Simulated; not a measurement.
**How the TA phonon frequency at L of rock-salt MgSe moves with the method**

No measured value is used here.

```tsv
level (code)	value (cm⁻¹)	cell (Å³/atom)
LDA	…	19.59
PBE	…	20.89
r²SCAN	102	20.48
B3LYP (VWN-RPA form)	86	21.09
LC-ωPBE	106	19.95
PBE0	99	20.42
r²SCANh	103	20.39
Hartree–Fock	84	21.63
```

**Question.** What belongs in the gaps?

**Answer.** 
- LDA, value (cm⁻¹): 105
- PBE, value (cm⁻¹): 94

Each level is taken at its own relaxed cell. Cutoffs and k meshes differ between the levels. The program's density-functional and Hartree–Fock values are scalar-relativistic unless marked +SOC, with PAW data made under PBE.
